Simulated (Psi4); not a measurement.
# CCSD/cc-pVDZ run of C2H5NS (SMILES [H]/N=C(/C)S)

What is the energy change on altering one bond length of C2H5NS at CCSD/cc-pVDZ? 

Program for the calculation: Psi4 1.11.

## Step 1: Starting point

C2H5NS has 9 atoms, charge 0, and is taken as a singlet. SMILES: `[H]/N=C(/C)S`. Geometry: relaxed at PBE0-D4/def2-TZVP. This is one conformer, not always the lowest.

Bond lengths: C1–C2 1.494 Å, C2–N3 1.262 Å, C2–S4 1.781 Å, C1–H5 1.093 Å, C1–H6 1.093 Å, C1–H7 1.089 Å, N3–H8 1.019 Å, S4–H9 1.342 Å. Some angles: C1–C2–N3 121.1°, C1–C2–S4 116.7°, N3–C2–S4 122.2°, C2–C1–H5 110.6°, C2–C1–H6 110.6°, C2–C1–H7 108.9°, C2–N3–H8 112.9°, C2–S4–H9 97.8°, H5–C1–H6 107.8°, H5–C1–H7 109.5°.

## Step 2: The energy at CCSD/cc-pVDZ

Input file c2h5ns.dat:

```
memory 1600 mb

molecule {
  0 1
  C
  C 1 1.494251
  N 2 1.262044 1 121.07247
  S 2 1.780596 3 122.24244 1 -179.99166
  H 1 1.092752 2 110.60105 3 -120.44911
  H 1 1.092818 5 107.76417 2 120.99201
  H 1 1.088853 5 109.48811 6 118.99761
  H 3 1.018853 2 112.93399 1 -179.99152
  H 4 1.341658 2 97.75371 3 -179.95637
  symmetry c1
}

set puream true
set e_convergence 1e-09
set d_convergence 1e-08
set scf_type pk
set num_frozen_docc 8

energy_value, wavefunction = energy('ccsd/cc-pVDZ', return_wfn=True)
```

On the command line:

```sh
$ psi4 -i c2h5ns.dat -o c2h5ns.out -n 1
```

c2h5ns.out:

```text
[...]
  Running in c1 symmetry.
[...]
  Nuclear repulsion =  154.765714573151513
[...]
  Multiplicity = 1
[...]
  Nalpha       = 20
  Nbeta        = 20
[...]
    Number of basis functions: 85
[...]
   @RHF iter   1:  -530.48196034541115   -4.55701e-01   5.59415e-03 DIIS/ADIIS
[...]
   @RHF iter  13:  -530.62322430040365   -2.72848e-12   3.60426e-09 DIIS
[...]
    Orbital Energies [Eh]
    ---------------------
    Doubly Occupied:
       1A    -91.970958     2A    -15.554661     3A    -11.323946
       4A    -11.246387     5A     -8.975542     6A     -6.657473
       7A     -6.656038     8A     -6.653756     9A     -1.231172
      10A     -1.031530    11A     -0.973014    12A     -0.757449
      13A     -0.658200    14A     -0.605348    15A     -0.600017
      16A     -0.565023    17A     -0.488063    18A     -0.468986
      19A     -0.413422    20A     -0.365001
[...]
  @RHF Final Energy:  -530.62322430040365
   => Energetics <=
    Nuclear Repulsion Energy =            154.7657145731515129
    One-Electron Energy =               -1036.3858998235693889
    Two-Electron Energy =                 350.9969609500141701
    Total Energy =                       -530.6232243004037628
[...]
 Multipole Moments:
 ------------------------------------------------------------------------------------
     Multipole            Electronic (a.u.)      Nuclear  (a.u.)        Total (a.u.)
 ------------------------------------------------------------------------------------
 L = 1.  Multiply by 2.5417464519 to convert [e a0] to [Debye]
 Dipole X            :          0.0011296           -0.0016026           -0.0004731
 Dipole Y            :          1.6492549           -0.9602846            0.6889703
 Dipole Z            :          4.2376189           -4.7493867           -0.5117678
 Magnitude           :                                                    0.8582462
[...]
      * MP2 total energy                      = -531.198644067104283
[...]
      * CCSD total energy                     = -531.241957462930259
[...]
```

Wall time 21 s (1 thread of Intel Xeon Platinum 8375C at 2.90GHz (Ice Lake), shared host); peak memory 0.5 GiB.

## Step 3: The distorted shape, same level

Input file calc.in:

```
memory 1600 mb

molecule {
  0 1
  C
  C 1 1.494251
  N 2 1.262044 1 121.07247
  S 2 2.6709 3 122.24245 1 -179.99165
  H 1 1.092752 2 110.60105 3 -120.44911
  H 1 1.092818 5 107.76417 2 120.99201
  H 1 1.088853 5 109.48811 6 118.99761
  H 3 1.018853 2 112.93399 1 -179.99152
  H 4 1.341658 2 97.75371 3 -179.95637
  units angstrom
  symmetry c1
  no_reorient
  no_com
}

set {
  basis           cc-pVDZ
  puream          true
  e_convergence   1e-09
  d_convergence   1e-08
  scf_type        pk
  num_frozen_docc 8
}

e_tot = energy("ccsd")
```

On the command line:

```sh
$ psi4 -i calc.in -o calc.out -n 1
```

calc.out:

```text
[...]
  Running in c1 symmetry.
[...]
  Nuclear repulsion =  132.842201472773382
[...]
  Multiplicity = 1
[...]
  Nalpha       = 20
  Nbeta        = 20
[...]
    Number of basis functions: 85
[...]
   @RHF iter   1:  -530.39581204686931   -1.07016e+00   5.25479e-03 ADIIS/DIIS
[...]
   @RHF iter  14:  -530.52881233902667   -4.54747e-13   1.97857e-09 DIIS
[...]
    Orbital Energies [Eh]
    ---------------------
    Doubly Occupied:
       1A    -91.945727     2A    -15.614456     3A    -11.394015
       4A    -11.279738     5A     -8.942117     6A     -6.623703
       7A     -6.622471     8A     -6.620130     9A     -1.259852
      10A     -1.032001    11A     -0.902872    12A     -0.790885
      13A     -0.654928    14A     -0.618082    15A     -0.606646
      16A     -0.547338    17A     -0.495485    18A     -0.477405
      19A     -0.346031    20A     -0.339544
[...]
  @RHF Final Energy:  -530.52881233902667
   => Energetics <=
    Nuclear Repulsion Energy =            132.8422014727733824
    One-Electron Energy =                -992.5151757656140035
    Two-Electron Energy =                 329.1441619538139776
    Total Energy =                       -530.5288123390266719
[...]
 Multipole Moments:
 ------------------------------------------------------------------------------------
     Multipole            Electronic (a.u.)      Nuclear  (a.u.)        Total (a.u.)
 ------------------------------------------------------------------------------------
 L = 1.  Multiply by 2.5417464519 to convert [e a0] to [Debye]
 Dipole X            :          0.0011346           -0.0017245           -0.0005899
 Dipole Y            :          1.2627197           -1.8410766           -0.5783569
 Dipole Z            :          4.1899986           -5.1920912           -1.0020926
 Magnitude           :                                                    1.1570163
[...]
      * MP2 total energy                      = -531.123181341601821
[...]
      * CCSD total energy                     = -531.165345634189180
[...]
```

Run time: 22 s. Hardware: 1 thread of Intel Xeon Platinum 8375C at 2.90GHz (Ice Lake), shared host; peak memory 0.58 GiB.

## Step 4: Results

Level: CCSD/cc-pVDZ, 8 core orbitals frozen.

```
                                                         quantity          value
                                        first shape: total energy  -531.24196 Eh
                 first shape: HOMO energy (Hartree–Fock orbitals)       -9.93 eV
                 first shape: LUMO energy (Hartree–Fock orbitals)        3.89 eV
               first shape: HOMO–LUMO gap (Hartree–Fock orbitals)       13.83 eV
         first shape: correlation energy (8 core orbitals frozen)     -618.7 mEh
                                       first shape: T1 diagnostic          0.012
                                    distorted shape: total energy  -531.16535 Eh
             distorted shape: HOMO energy (Hartree–Fock orbitals)       -9.24 eV
             distorted shape: LUMO energy (Hartree–Fock orbitals)        0.62 eV
           distorted shape: HOMO–LUMO gap (Hartree–Fock orbitals)        9.86 eV
     distorted shape: correlation energy (8 core orbitals frozen)     -636.5 mEh
                                   distorted shape: T1 diagnostic          0.019
energy change with the C2–S4 bond stretched from 1.781 to 2.671 Å       2.085 eV
```

What this shows: One bond (distorted shape) is far stretched, which a spin-restricted single reference describes badly; a broken-symmetry solution may lie lower. With the C2–S4 bond stretched from 1.781 to 2.671 Å the energy rises by 2.08 eV (201 kJ/mol). The first shape isn't relaxed at this level, so the change isn't measured from a minimum. A restricted reference can't describe the breaking bond well at this length.
